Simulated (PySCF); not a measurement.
Species: 2-oxetanone, `C1OC(C1)=O`. The columns A, B, C and D hold Mulliken, IAO, Hirshfeld and ESP-fitted charges (e) of one PBE0/pcSseg-1 density (PySCF), in a shuffled order. Coordinates in Å (GFN2-xTB); the density's dipole moment is (-3.54, 2.29, 0.66) D.

| atom | x | y | z | A | B | C | D |
| --- | --- | --- | --- | --- | --- | --- | --- |
| O1 | 2.273 | -0.557 | -0.179 | -0.356 | -0.256 | -0.411 | -0.537 |
| C2 | 1.098 | -0.407 | -0.125 | +0.466 | +0.207 | +0.539 | +0.846 |
| C3 | 0.147 | 0.734 | 0.194 | -0.359 | -0.077 | -0.363 | -0.589 |
| C4 | -0.922 | -0.330 | -0.082 | +0.071 | +0.014 | -0.057 | +0.301 |
| O5 | 0.104 | -1.302 | -0.355 | -0.419 | -0.123 | -0.358 | -0.461 |
| H6 | 0.206 | 1.103 | 1.213 | +0.165 | +0.063 | +0.173 | +0.183 |
| H7 | 0.187 | 1.566 | -0.504 | +0.165 | +0.063 | +0.173 | +0.182 |
| H8 | -1.549 | -0.168 | -0.959 | +0.134 | +0.055 | +0.153 | +0.037 |
| H9 | -1.530 | -0.634 | 0.771 | +0.134 | +0.055 | +0.153 | +0.038 |

Problem. Which column most likely holds the ESP-fitted charges?

Solution. D. Σ q r misses the density's dipole by 0.06 D (D), 0.50 D (C), 0.70 D (A), 1.37 D (B). Charges fitted to the outside potential are the only set here that is tied to the molecule's multipoles.

Problem. And the Hirshfeld charges?

Solution. B. The mean sizes are 0.102 e (B), 0.252 e (A), 0.264 e (C), 0.353 e (D), and Hirshfeld charges are commonly the smallest of these schemes.

As computed, A = Mulliken, B = Hirshfeld, C = IAO, D = ESP-fitted. Hydrogens on carbon: Mulliken +0.13 to +0.17, Hirshfeld +0.05 to +0.06, IAO +0.15 to +0.17, ESP-fitted +0.04 to +0.18 e.

The IAO scheme projects the occupied orbitals on a minimal set of polarised atomic orbitals and counts the electrons in each atom's part of it. The Mulliken scheme counts on each atom the diagonal of the density matrix times the overlap matrix over that atom's basis functions.

Isolated species at its GFN2-xTB geometry, gas phase.

Timing: the PBE0/pcSseg-1 NMR shielding run behind this (9 atoms in its input) took 6 s on one thread (processor not recorded).
